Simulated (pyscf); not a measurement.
`[Cl][In]` [singlet] + `[FH]` → `[F][InH][Cl]`, an insertion (singlet surface; F–H broken, F–In, H–In formed). Single points on ωB97X-D3(BJ)/def2-SVP structures (PySCF, gas phase). MP2 and CC: frozen core, UHF for open shells. ΔMP2 is the change of the MP2 total energy from the triple- to the quadruple-zeta basis. Energies in eV from the separated reactants.

Small-basis levels: PySCF, no dispersion term, spherical d functions. AM1 to PM7: differences of heats of formation from MOPAC. Cost: rough CPU time at the saddle relative to B3LYP/6-31G*+LANL2DZ, from one job on a shared machine.

| level | barrier | reaction energy | cost |
|---|---|---|---|
| HF/6-31G*+LANL2DZ | 2.72 | -0.21 | 0.1 |
| MP2/6-31G*+LANL2DZ | 1.91 | -0.51 | 0.2 |
| PBE/6-31G*+LANL2DZ | 1.15 | -0.61 | 1 |
| B3LYP/6-31G*+LANL2DZ | 1.48 | -0.64 | 1 |
| M06-2X/6-31G*+LANL2DZ | 1.86 | -0.49 | 2 |
| B3LYP/6-311+G**+LANL2DZ | (withheld) | -0.26 | 1 |
| PBE/def2-SVP | (withheld) | +0.21 | 2 |
| B3LYP/def2-SVP | 1.88 | +0.34 | 1 |
| AM1 | 3.47 | +2.16 | – |
| PM3 | 3.12 | +0.77 | – |
| PM6 | 3.22 | +0.94 | – |
| PM7 | 3.31 | +0.25 | – |
| CCSD(T)/def2-TZVPP + ΔMP2(QZVPP) | (withheld) | +0.30 | – |

Question: What belongs in the gaps?

Answer: 
- B3LYP/6-311+G**+LANL2DZ, barrier: 1.69
- PBE/def2-SVP, barrier: 1.47
- CCSD(T)/def2-TZVPP + ΔMP2(QZVPP), barrier: 2.03

Against the last row the barrier runs from -0.88 (PBE/6-31G*+LANL2DZ) to +1.44 eV (AM1). CCSD(T)/def2-TZVPP + ΔMP2(QZVPP) has limits of its own. One saddle was located; it need not be the lowest between these sides. The CCSD(T) − MP2 part came from the unnamed code, without density fitting, on the same reference. The frozen core leaves the outer d or s,p core shells of the metals and heavy elements correlated in the MP2 and CC parts of the last row (LANL2DZ puts indium's d shell into its core potential), and def2-TZVPP describes them poorly, which can shift differences by a few kcal/mol. Indium carries the def2 core potential in the def2 rows and LANL2DZ's own in the LANL2DZ rows, without spin-orbit coupling.
